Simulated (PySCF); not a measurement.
# NH3 (ammonia) at r2SCAN/6-31G

Aim: the vertical singlet–triplet gap of NH3 (ammonia) at r2SCAN/6-31G, from 2 runs. The job is set up through a Python script.

The results are computed with PySCF 2.14.0.

4 further runs of the same task are left out: 4 set aside as unsound or not needed.

## 1. The molecule

NH3: 4 atoms, total charge 0, spin state singlet. As SMILES, `N`. The shape is that of a GFN2-xTB optimisation.

Bond lengths: N1–H2 1.013 Å, N1–H3 1.013 Å, N1–H4 1.013 Å. Angles: H2–N1–H3 107.7°, H2–N1–H4 107.7°, H3–N1–H4 107.7°.

## 2. The energy at r2SCAN/6-31G

calc.py reads:

```python
from pyscf import gto, dft

molecule = gto.Mole()
molecule.atom = '''
N   -0.068160   0.242830   0.108060
H    0.491930  -0.300470   0.753380
H   -0.891960  -0.300620  -0.118350
H    0.468190   0.358250  -0.743090
'''
molecule.basis = '6-31g'
molecule.spin = 0
molecule.max_memory = 1860
molecule.verbose = 3
molecule.charge = 0
molecule.build()

mf = dft.RKS(molecule, xc='r2scan')
mf.grids.level = 5
mf.conv_tol = 1e-10
mf.kernel()
if not mf.converged:
    mf = mf.newton().run(mf.mo_coeff, mf.mo_occ)

e_tot = mf.e_tot
print(f'total energy: {e_tot:.8f} hartree')
```

Run with:

```sh
$ OMP_NUM_THREADS=1 python calc.py
```

What it wrote:

```text
converged SCF energy = -56.4899979865102
total energy: -56.48999799 hartree
```

It took 1.8 s on 1 thread of Arm Neoverse V2, shared host; peak memory 0.17 GiB.

## 3. The triplet at the same level

job.py reads:

```python
from pyscf import gto, dft

mol = gto.M(
    atom='''
N     -0.128804     0.458882     0.204204
H      0.929613    -0.567806     1.423682
H     -1.685560    -0.568089    -0.223649
H      0.884751     0.676994    -1.404237
''',
    max_memory=1860,
    basis='6-31g',
    spin=2,
    unit='bohr',
    verbose=3,
)

calc0 = dft.UKS(mol, xc='r2scan')
calc0.grids.level = 5
calc0.conv_tol = 1e-10
calc0.kernel()
if not calc0.converged:
    calc0 = calc0.newton().run(calc0.mo_coeff, calc0.mo_occ)

energy = calc0.e_tot
print(f'total energy: {energy:.8f} hartree')
```

Run with:

```sh
$ OMP_NUM_THREADS=1 python job.py
```

What it wrote:

```text
WARN: HOMO 0.0455893069500584 >= LUMO -0.32674218573649

WARN: HOMO -0.0158562914680906 >= LUMO -0.242862658208024

WARN: HOMO -0.0139103305752875 >= LUMO -0.231106923215023

WARN: HOMO -0.0152713910002511 >= LUMO -0.23538761639328

WARN: HOMO -0.0151828700502532 >= LUMO -0.23489331722386

WARN: HOMO -0.01515692521429 >= LUMO -0.23490093094441

WARN: HOMO -0.0151666432695965 >= LUMO -0.234905304560535

WARN: HOMO -0.0151664309893609 >= LUMO -0.234905125891096

WARN: HOMO -0.0151663932992898 >= LUMO -0.234905070552952

converged SCF energy = -56.2346739222177  <S^2> = 2.0015504  2S+1 = 3.0010334
total energy: -56.23467392 hartree
```

Wall time 3.3 s (1 thread of Arm Neoverse V2, shared host); peak memory 0.18 GiB.

## 4. Results

At r2SCAN/6-31G:

```
                                        quantity         value
                           singlet: total energy  -56.49000 Eh
                          singlet: dipole moment        2.23 D
                            singlet: HOMO energy      -5.43 eV
                            singlet: LUMO energy       2.32 eV
                          singlet: HOMO–LUMO gap       7.74 eV
                           triplet: total energy  -56.23467 Eh
                          triplet: dipole moment        0.24 D
     triplet: HOMO energy (highest over α and β)      -0.41 eV
                                   triplet: ⟨S²⟩         2.002
vertical energy of the triplet above the singlet      6.948 eV
```

**Reading.** At this shape the triplet lies 6.95 eV (160 kcal/mol) above the singlet.
